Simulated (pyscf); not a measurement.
:HC–CH=C=CH₂ [singlet] -> H₂C=C=C=CH₂, a hydrogen shift (singlet surface; C–H broken, C–H formed). Structures and frequencies: ωB97X-D3(BJ)/def2-SVP in PySCF. MP2 and CC: frozen core, UHF for open shells. ΔMP2 is the change of the MP2 total energy from the triple- to the quadruple-zeta basis. Energies in kJ/mol from the reactant's lowest minimum found.

AM1 to PM7: differences of heats of formation from MOPAC. 

In single points PM3 puts the saddle at 48.7 kJ/mol and the reaction energy at -272.6 kJ/mol. Should these be trusted to within a few kcal/mol? Compare with CCSD(T)/def2-TZVPP + ΔMP2(QZVPP).

CCSD(T)/def2-TZVPP + ΔMP2(QZVPP) gives ΔE‡ = 58.0 kJ/mol and ΔE = -260.8 kJ/mol. PM3 lies 9.3 kJ/mol under it in the barrier and 11.7 kJ/mol under it in the reaction energy, so on this step it holds to within 12.6 kJ/mol. CCSD(T)/def2-TZVPP + ΔMP2(QZVPP) has limits of its own. :HC–CH=C=CH₂ [singlet] lies 278.5 kJ/mol over its isomer HC≡C–CH=CH₂ (electronic energy, ωB97M-D3(BJ)). H₂C=C=C=CH₂ lies 30.3 kJ/mol over its isomer HC≡C–CH=CH₂ (electronic energy, ωB97M-D3(BJ)). One saddle was located; it need not be the lowest between these sides. A restricted singlet here is unstable towards spin polarisation, as is usual where a triplet lies low; its energy is less safe. The CCSD(T) − MP2 part came from the unnamed code, without density fitting, on the same reference.
